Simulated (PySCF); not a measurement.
# C5H5F3NP, a complex of two parts: interaction energy and NMR shifts, part 3 of 4

PySCF 2.14.0. Atoms count from 0, parts from 1.

## 11. Nuclear shieldings: PBE0/pcSseg-1, 2.84 Å

The job: settings as JSON, then the geometry in Å.

```
{"job": {"kind": "nmr", "xc": "PBE0", "basis": "pcSseg-1", "pop": false}, "charge": 0, "multiplicity": 1, "parts": [{"atoms": "0-3", "charge": 0, "multiplicity": 1}, {"atoms": "4-14", "charge": 0, "multiplicity": 1}]}
F      0.743649    -1.465549     0.071657
P      0.162189    -0.351628     1.150015
F      1.331159     0.716942     0.818260
F     -0.949676     0.204879     0.117573
C     -1.844751     3.857332     4.248823
C     -1.210580     4.126309     3.044481
C     -0.708742     3.072209     2.299990
N     -0.812947     1.811064     2.711656
C     -1.419442     1.540924     3.864659
C     -1.950642     2.537384     4.664402
H     -2.249909     4.660426     4.853757
H     -1.106986     5.142633     2.684673
H     -0.209970     3.230905     1.350272
H     -1.475245     0.494015     4.147473
H     -2.440786     2.282243     5.595794
```

With the program's defaults for keys left out, this is: GIAO PBE0/pcSseg-1 NMR shielding, non-relativistic, gas phase.

The program printed:

```text
coarse grid: 14480 points
cycle   1  E = -888.2798210990  dE =  1.436e+00  |g| = 8.752e-01  |ddm| = 3.710e+00
cycle   2  E = -888.1212820107  dE =  1.585e-01  |g| = 1.363e+00  |ddm| = 1.361e+00
cycle   3  E = -888.4123460086  dE = -2.911e-01  |g| = 6.578e-02  |ddm| = 7.741e-01
cycle   4  E = -888.4129103354  dE = -5.643e-04  |g| = 4.473e-02  |ddm| = 1.012e-01
cycle   5  E = -888.4132959815  dE = -3.856e-04  |g| = 1.555e-02  |ddm| = 4.135e-02
cycle   6  E = -888.4133414637  dE = -4.548e-05  |g| = 4.777e-03  |ddm| = 1.407e-02
cycle   7  E = -888.4133469791  dE = -5.515e-06  |g| = 1.256e-03  |ddm| = 5.254e-03
final grid: 140632 points
cycle   8  E = -888.4872901305  dE = -3.655e-05  |g| = 6.416e-03  |ddm| = 2.927e-02
cycle   9  E = -888.4872876695  dE =  2.461e-06  |g| = 7.374e-03  |ddm| = 1.244e-02
cycle  10  E = -888.4873007646  dE = -1.310e-05  |g| = 9.950e-04  |ddm| = 6.422e-03
cycle  11  E = -888.4873009689  dE = -2.042e-07  |g| = 2.578e-04  |ddm| = 8.782e-04
cycle  12  E = -888.4873009818  dE = -1.298e-08  |g| = 8.587e-05  |ddm| = 2.349e-04
cycle  13  E = -888.4873009832  dE = -1.364e-09  |g| = 3.569e-05  |ddm| = 8.659e-05
cycle  14  E = -888.4873009835  dE = -2.879e-10  |g| = 8.208e-06  |ddm| = 3.458e-05
converged SCF energy = -888.4873009835

GIAO shielding tensors (ppm)
atom      isotropic    diamagn.    paramagn.     s11        s22        s33       span
  0 F      192.082     477.400    -285.318     41.600    189.713    344.933    303.333
  1 P      173.737     960.846    -787.109     77.669     91.543    351.998    274.328
  2 F      211.129     477.140    -266.011     83.697    200.328    349.360    265.663
  3 F      206.921     478.398    -271.477     79.874    197.061    343.827    263.953
  4 C       43.571     250.338    -206.767    -72.959     21.707    181.966    254.925
  5 C       56.536     258.025    -201.488    -56.399     48.133    177.875    234.274
  6 C       31.280     249.866    -218.586    -81.100     23.146    151.793    232.894
  7 N      -88.370     328.757    -417.127   -381.819   -168.625    285.335    667.155
  8 C       32.512     248.720    -216.207    -80.360     27.041    150.855    231.215
  9 C       56.826     258.342    -201.516    -56.208     48.839    177.847    234.055
 10 H       23.580      23.815      -0.235     20.431     23.621     26.686      6.255
 11 H       24.087      28.383      -4.296     21.084     23.875     27.301      6.218
 12 H       22.508      34.461     -11.953     17.997     21.235     28.291     10.294
 13 H       22.778      31.995      -9.217     18.716     22.033     27.585      8.869
 14 H       24.137      25.942      -1.804     21.233     23.947     27.231      5.997
```

Wall time 55 s (1 thread of Arm Neoverse N1, shared host); peak memory 1 GiB.

No reference compound was run at this level, so shieldings alone are listed.

```
atoms                          environment  σ (ppm)
   C6             carbon bonded to C, N, H     31.3
   C8             carbon bonded to C, N, H     32.5
   C4              carbon bonded to 2 C, H     43.6
   C5              carbon bonded to 2 C, H     56.5
   C9              carbon bonded to 2 C, H     56.8
  H12  hydrogen on a carbon bonded to C, N    22.51
  H13  hydrogen on a carbon bonded to C, N    22.78
  H10   hydrogen on a carbon bonded to 2 C    23.58
  H11   hydrogen on a carbon bonded to 2 C    24.09
  H14   hydrogen on a carbon bonded to 2 C    24.14
   F0                 fluorine bonded to P    192.1
   F3                 fluorine bonded to P    206.9
   F2                 fluorine bonded to P    211.1
   P1             phosphorus bonded to 3 F    173.7
   N7               nitrogen bonded to 2 C    -88.4
```

Ring of atoms C4, C5, C6, N7, C8, C9: NICS(0) -7.5, NICS(1) -11.3, NICS(1)zz -28.9 ppm (means of both faces).

## 12. Counterpoise and decomposition: 3.41 Å

The job: settings as JSON, then the geometry in Å.

```
{"job": {"kind": "inter", "xc": "B3LYP", "basis": "def2-SVP", "disp": "d4"}, "charge": 0, "multiplicity": 1, "parts": [{"atoms": "0-3", "charge": 0, "multiplicity": 1}, {"atoms": "4-14", "charge": 0, "multiplicity": 1}]}
F      0.743649    -1.465549     0.071657
P      0.162189    -0.351628     1.150015
F      1.331159     0.716942     0.818260
F     -0.949676     0.204879     0.117573
C     -2.039778     4.289870     4.561151
C     -1.405607     4.558848     3.356809
C     -0.903769     3.504747     2.612318
N     -1.007974     2.243603     3.023984
C     -1.614469     1.973463     4.176987
C     -2.145669     2.969923     4.976730
H     -2.444936     5.092964     5.166085
H     -1.302013     5.575172     2.997001
H     -0.404997     3.663443     1.662600
H     -1.670272     0.926553     4.459801
H     -2.635814     2.714782     5.908122
```

Level: B3LYP-D4/def2-SVP interaction energy, counterpoise and uncorrected, gas phase.

The program printed:

```text
part 1, own basis, geometry of the cluster: E = -640.6309112061 (as before)

part 2, own basis, geometry of the cluster: E = -248.1038828799 (as before)

part 1, own basis, relaxed alone: E = -640.6341992393 (as before)

part 2, own basis, relaxed alone: E = -248.1044363811 (as before)

cluster
final grid: 140632 points
cycle   1  E = -888.7424914902  dE = -4.958e-03  |g| = 2.330e-02  |ddm| = 4.867e-01
cycle   2  E = -888.7424087784  dE =  8.271e-05  |g| = 3.466e-02  |ddm| = 6.733e-02
cycle   3  E = -888.7426623261  dE = -2.535e-04  |g| = 4.917e-03  |ddm| = 3.109e-02
cycle   4  E = -888.7426670277  dE = -4.702e-06  |g| = 2.296e-03  |ddm| = 6.974e-03
cycle   5  E = -888.7426681570  dE = -1.129e-06  |g| = 9.112e-04  |ddm| = 3.002e-03
cycle   6  E = -888.7426683463  dE = -1.892e-07  |g| = 2.451e-04  |ddm| = 1.030e-03
cycle   7  E = -888.7426683586  dE = -1.237e-08  |g| = 7.578e-05  |ddm| = 2.638e-04
cycle   8  E = -888.7426683600  dE = -1.395e-09  |g| = 2.351e-05  |ddm| = 1.087e-04
cycle   9  E = -888.7426683602  dE = -1.342e-10  |g| = 6.594e-06  |ddm| = 2.858e-05
converged SCF energy = -888.7426683602

part 1 in the basis of the cluster
final grid: 140632 points
cycle   1  E = -640.6318381613  dE = -9.274e-04  |g| = 2.969e-03  |ddm| = 2.999e-01
cycle   2  E = -640.6318408136  dE = -2.652e-06  |g| = 2.819e-03  |ddm| = 1.577e-02
cycle   3  E = -640.6318419177  dE = -1.104e-06  |g| = 1.016e-03  |ddm| = 2.363e-03
cycle   4  E = -640.6318420883  dE = -1.706e-07  |g| = 2.050e-04  |ddm| = 8.660e-04
cycle   5  E = -640.6318420945  dE = -6.151e-09  |g| = 7.131e-05  |ddm| = 1.758e-04
cycle   6  E = -640.6318420954  dE = -9.179e-10  |g| = 2.071e-06  |ddm| = 5.694e-05
converged SCF energy = -640.6318420954

part 2 in the basis of the cluster
final grid: 140632 points
cycle   1  E = -248.1056995960  dE = -1.817e-03  |g| = 9.123e-03  |ddm| = 2.061e-01
cycle   2  E = -248.1056961287  dE =  3.467e-06  |g| = 1.333e-02  |ddm| = 2.710e-02
cycle   3  E = -248.1057367241  dE = -4.060e-05  |g| = 2.780e-03  |ddm| = 1.549e-02
cycle   4  E = -248.1057384021  dE = -1.678e-06  |g| = 1.285e-03  |ddm| = 3.911e-03
cycle   5  E = -248.1057388570  dE = -4.549e-07  |g| = 2.495e-04  |ddm| = 1.552e-03
cycle   6  E = -248.1057388726  dE = -1.561e-08  |g| = 3.107e-05  |ddm| = 2.556e-04
cycle   7  E = -248.1057388729  dE = -3.003e-10  |g| = 5.160e-06  |ddm| = 5.845e-05
converged SCF energy = -248.1057388729

Interaction energy (kcal/mol)
  counterpoise       -5.003
  uncorrected        -6.752
  dispersion part    -1.811
  deformation         2.412
  binding            -2.591

Decomposition of the uncorrected value (kcal/mol)
  electrostatic      -2.983
  Pauli               1.264
  orbital            -3.222
  dispersion         -1.811

Charge of each part in the cluster: -0.015 0.015
```

Run time: 56 s. Hardware: 1 thread of Arm Neoverse N1, shared host; peak memory 0.64 GiB.

Counterpoise interaction energy: -5.00 kcal/mol.

## 13. Nuclear shieldings: PBE0/pcSseg-1, 3.41 Å

Same as in step 12 but for these lines:

```diff
@@ -1,2 +1,2 @@
-{"job": {"kind": "inter", "xc": "B3LYP", "basis": "def2-SVP", "disp": "d4"}, "charge": 0, "multiplicity": 1, "parts": [{"atoms": "0-3", "charge": 0, "multiplicity": 1}, {"atoms": "4-14", "charge": 0, "multiplicity": 1}]}
+{"job": {"kind": "nmr", "xc": "PBE0", "basis": "pcSseg-1", "pop": false}, "charge": 0, "multiplicity": 1, "parts": [{"atoms": "0-3", "charge": 0, "multiplicity": 1}, {"atoms": "4-14", "charge": 0, "multiplicity": 1}]}
 F      0.743649    -1.465549     0.071657
```

Level: GIAO PBE0/pcSseg-1 NMR shielding, non-relativistic, gas phase.

The program printed:

```text
coarse grid: 14480 points
cycle   1  E = -888.2672814959  dE =  1.423e+00  |g| = 8.864e-01  |ddm| = 3.681e+00
cycle   2  E = -888.0963063336  dE =  1.710e-01  |g| = 1.398e+00  |ddm| = 1.410e+00
cycle   3  E = -888.4063652551  dE = -3.101e-01  |g| = 6.720e-02  |ddm| = 7.784e-01
cycle   4  E = -888.4070961622  dE = -7.309e-04  |g| = 3.544e-02  |ddm| = 8.897e-02
cycle   5  E = -888.4073428184  dE = -2.467e-04  |g| = 1.202e-02  |ddm| = 3.274e-02
cycle   6  E = -888.4073672926  dE = -2.447e-05  |g| = 3.861e-03  |ddm| = 9.672e-03
cycle   7  E = -888.4073704978  dE = -3.205e-06  |g| = 7.124e-04  |ddm| = 3.487e-03
final grid: 140632 points
cycle   8  E = -888.4814965859  dE = -3.713e-05  |g| = 6.415e-03  |ddm| = 2.903e-02
cycle   9  E = -888.4814948626  dE =  1.723e-06  |g| = 7.152e-03  |ddm| = 1.290e-02
cycle  10  E = -888.4815071868  dE = -1.232e-05  |g| = 1.101e-03  |ddm| = 6.619e-03
cycle  11  E = -888.4815074453  dE = -2.585e-07  |g| = 3.207e-04  |ddm| = 1.076e-03
cycle  12  E = -888.4815074664  dE = -2.113e-08  |g| = 1.046e-04  |ddm| = 3.212e-04
cycle  13  E = -888.4815074690  dE = -2.630e-09  |g| = 3.426e-05  |ddm| = 1.213e-04
cycle  14  E = -888.4815074693  dE = -2.960e-10  |g| = 9.551e-06  |ddm| = 3.512e-05
converged SCF energy = -888.4815074693

GIAO shielding tensors (ppm)
atom      isotropic    diamagn.    paramagn.     s11        s22        s33       span
  0 F      187.347     476.863    -289.516     34.137    180.576    347.328    313.191
  1 P      161.938     961.210    -799.272     65.567     78.799    341.448    275.881
  2 F      196.563     476.866    -280.303     47.506    197.241    344.944    297.438
  3 F      194.746     477.959    -283.212     46.080    196.336    341.823    295.744
  4 C       44.646     249.821    -205.176    -71.765     23.781    181.921    253.685
  5 C       57.045     258.716    -201.672    -56.336     49.501    177.969    234.305
  6 C       29.982     249.086    -219.104    -83.810     25.616    148.139    231.949
  7 N      -94.183     329.419    -423.602   -405.908   -173.126    296.487    702.395
  8 C       30.744     248.242    -217.499    -83.231     28.484    146.978    230.209
  9 C       57.274     258.990    -201.716    -56.199     50.170    177.851    234.051
 10 H       23.643      23.067       0.575     20.491     23.674     26.762      6.271
 11 H       24.178      27.990      -3.813     21.319     23.817     27.396      6.077
 12 H       22.502      34.941     -12.439     18.186     21.480     27.840      9.654
 13 H       22.673      32.521      -9.848     18.526     21.976     27.516      8.990
 14 H       24.221      25.620      -1.399     21.424     23.868     27.371      5.947
```

Wall time 54 s (1 thread of Arm Neoverse N1, shared host); peak memory 1 GiB.

In short: σ C6 30.0, C8 30.7, C4 44.6, C5 57.0, H12 22.50, H13 22.67 ppm.

## 14. Interaction energy: 4.54 Å

The job: settings as JSON, then the geometry in Å.

```
{"job": {"kind": "inter", "xc": "B3LYP", "basis": "def2-SVP", "disp": "d4"}, "charge": 0, "multiplicity": 1, "parts": [{"atoms": "0-3", "charge": 0, "multiplicity": 1}, {"atoms": "4-14", "charge": 0, "multiplicity": 1}]}
F      0.743649    -1.465549     0.071657
P      0.162189    -0.351628     1.150015
F      1.331159     0.716942     0.818260
F     -0.949676     0.204879     0.117573
C     -2.429833     5.154947     5.185807
C     -1.795661     5.423925     3.981465
C     -1.293824     4.369824     3.236974
N     -1.398028     3.108680     3.648640
C     -2.004523     2.838540     4.801643
C     -2.535723     3.835000     5.601386
H     -2.834991     5.958041     5.790741
H     -1.692067     6.440249     3.621658
H     -0.795052     4.528520     2.287256
H     -2.060327     1.791630     5.084457
H     -3.025868     3.579859     6.532778
```

With the program's defaults for keys left out, this is: B3LYP-D4/def2-SVP interaction energy, counterpoise and uncorrected, gas phase.

The program printed:

```text
part 1, own basis, geometry of the cluster: E = -640.6309112061 (as before)

part 2, own basis, geometry of the cluster: E = -248.1038828637 (as before)

part 1, own basis, relaxed alone: E = -640.6341992393 (as before)

part 2, own basis, relaxed alone: E = -248.1044363811 (as before)

cluster
final grid: 140632 points
cycle   1  E = -888.7365826960  dE = -4.688e-04  |g| = 1.266e-02  |ddm| = 1.580e-01
cycle   2  E = -888.7365020013  dE =  8.069e-05  |g| = 2.308e-02  |ddm| = 3.973e-02
cycle   3  E = -888.7366272385  dE = -1.252e-04  |g| = 2.107e-03  |ddm| = 2.243e-02
cycle   4  E = -888.7366281580  dE = -9.194e-07  |g| = 1.121e-03  |ddm| = 3.045e-03
cycle   5  E = -888.7366284355  dE = -2.775e-07  |g| = 1.520e-04  |ddm| = 1.100e-03
cycle   6  E = -888.7366284391  dE = -3.600e-09  |g| = 8.519e-05  |ddm| = 2.139e-04
cycle   7  E = -888.7366284405  dE = -1.457e-09  |g| = 2.068e-05  |ddm| = 8.645e-05
cycle   8  E = -888.7366284406  dE = -9.368e-11  |g| = 6.112e-06  |ddm| = 3.036e-05
converged SCF energy = -888.7366284406

part 1 in the basis of the cluster
final grid: 140632 points
cycle   1  E = -640.6309630098  dE = -5.242e-05  |g| = 4.805e-04  |ddm| = 7.578e-02
cycle   2  E = -640.6309631829  dE = -1.731e-07  |g| = 9.778e-05  |ddm| = 3.866e-03
cycle   3  E = -640.6309631826  dE =  2.383e-10  |g| = 1.209e-04  |ddm| = 2.340e-04
cycle   4  E = -640.6309631849  dE = -2.276e-09  |g| = 2.233e-05  |ddm| = 8.334e-05
cycle   5  E = -640.6309631850  dE = -8.845e-11  |g| = 2.627e-06  |ddm| = 1.997e-05
converged SCF energy = -640.6309631850

part 2 in the basis of the cluster
final grid: 140632 points
cycle   1  E = -248.1041386018  dE = -2.555e-04  |g| = 1.802e-03  |ddm| = 8.087e-02
cycle   2  E = -248.1041406232  dE = -2.021e-06  |g| = 1.604e-03  |ddm| = 7.528e-03
cycle   3  E = -248.1041410079  dE = -3.847e-07  |g| = 9.848e-04  |ddm| = 2.557e-03
cycle   4  E = -248.1041412387  dE = -2.308e-07  |g| = 2.024e-04  |ddm| = 1.104e-03
cycle   5  E = -248.1041412502  dE = -1.149e-08  |g| = 2.903e-05  |ddm| = 2.299e-04
cycle   6  E = -248.1041412504  dE = -2.061e-10  |g| = 6.594e-06  |ddm| = 3.339e-05
converged SCF energy = -248.1041412504

Interaction energy (kcal/mol)
  counterpoise       -1.299
  uncorrected        -1.494
  dispersion part    -0.343
  deformation         2.412
  binding             1.112

Decomposition of the uncorrected value (kcal/mol)
  electrostatic      -0.904
  Pauli               0.075
  orbital            -0.323
  dispersion         -0.343

Charge of each part in the cluster: -0.001 0.001
```

It took 48 s on 1 thread of Arm Neoverse N1, shared host; peak memory 0.64 GiB.

In short: -1.30 kcal/mol with counterpoise, basis-set superposition error 0.20.

## 15. NMR shieldings: PBE0/pcSseg-1, 4.54 Å

Same as in step 14 but for these lines:

```diff
@@ -1,2 +1,2 @@
-{"job": {"kind": "inter", "xc": "B3LYP", "basis": "def2-SVP", "disp": "d4"}, "charge": 0, "multiplicity": 1, "parts": [{"atoms": "0-3", "charge": 0, "multiplicity": 1}, {"atoms": "4-14", "charge": 0, "multiplicity": 1}]}
+{"job": {"kind": "nmr", "xc": "PBE0", "basis": "pcSseg-1", "pop": false}, "charge": 0, "multiplicity": 1, "parts": [{"atoms": "0-3", "charge": 0, "multiplicity": 1}, {"atoms": "4-14", "charge": 0, "multiplicity": 1}]}
 F      0.743649    -1.465549     0.071657
```

Level: GIAO PBE0/pcSseg-1 NMR shielding, non-relativistic, gas phase.

The program printed:

```text
coarse grid: 14480 points
cycle   1  E = -888.2571390141  dE =  1.425e+00  |g| = 8.949e-01  |ddm| = 3.675e+00
cycle   2  E = -888.0765577199  dE =  1.806e-01  |g| = 1.425e+00  |ddm| = 1.461e+00
cycle   3  E = -888.4005904515  dE = -3.240e-01  |g| = 7.199e-02  |ddm| = 7.964e-01
cycle   4  E = -888.4014260111  dE = -8.356e-04  |g| = 3.671e-02  |ddm| = 8.850e-02
cycle   5  E = -888.4016857709  dE = -2.598e-04  |g| = 1.283e-02  |ddm| = 3.495e-02
cycle   6  E = -888.4017151446  dE = -2.937e-05  |g| = 4.381e-03  |ddm| = 1.242e-02
cycle   7  E = -888.4017191619  dE = -4.017e-06  |g| = 1.013e-03  |ddm| = 4.096e-03
final grid: 140632 points
cycle   8  E = -888.4758078096  dE = -3.550e-05  |g| = 6.916e-03  |ddm| = 2.950e-02
cycle   9  E = -888.4758024091  dE =  5.401e-06  |g| = 8.685e-03  |ddm| = 1.530e-02
cycle  10  E = -888.4758192139  dE = -1.680e-05  |g| = 1.778e-03  |ddm| = 8.643e-03
cycle  11  E = -888.4758199608  dE = -7.469e-07  |g| = 2.890e-04  |ddm| = 1.726e-03
cycle  12  E = -888.4758199789  dE = -1.807e-08  |g| = 1.151e-04  |ddm| = 3.254e-04
cycle  13  E = -888.4758199819  dE = -2.986e-09  |g| = 2.718e-05  |ddm| = 1.046e-04
cycle  14  E = -888.4758199821  dE = -1.826e-10  |g| = 5.992e-06  |ddm| = 2.563e-05
converged SCF energy = -888.4758199821

GIAO shielding tensors (ppm)
atom      isotropic    diamagn.    paramagn.     s11        s22        s33       span
  0 F      182.164     476.360    -294.196     27.133    171.073    348.285    321.152
  1 P      157.249     960.789    -803.540     56.486     79.528    335.734    279.249
  2 F      188.120     476.313    -288.193     29.890    194.296    340.174    310.284
  3 F      188.308     477.215    -288.907     30.637    195.140    339.147    308.510
  4 C       45.381     249.185    -203.804    -70.911     25.196    181.858    252.769
  5 C       57.566     259.169    -201.602    -55.837     50.442    178.094    233.931
  6 C       29.560     248.371    -218.811    -85.023     27.220    146.482    231.504
  7 N     -101.934     329.532    -431.465   -434.179   -176.405    304.783    738.962
  8 C       30.015     247.800    -217.785    -84.544     28.941    145.647    230.191
  9 C       57.709     259.589    -201.880    -55.844     51.011    177.961    233.805
 10 H       23.693      21.549       2.144     20.559     23.674     26.846      6.287
 11 H       24.259      27.033      -2.774     21.515     23.774     27.488      5.973
 12 H       22.498      35.837     -13.339     18.537     21.693     27.266      8.729
 13 H       22.574      33.799     -11.225     18.626     21.908     27.188      8.561
 14 H       24.284      24.886      -0.602     21.572     23.796     27.484      5.912
```

Run time: 54 s. Hardware: 1 thread of Arm Neoverse N1, shared host; peak memory 1 GiB.

In short: σ C6 29.6, C8 30.0, C4 45.4, C5 57.6, H12 22.50, H13 22.57 ppm.

(Continued in part 4 of 4.)
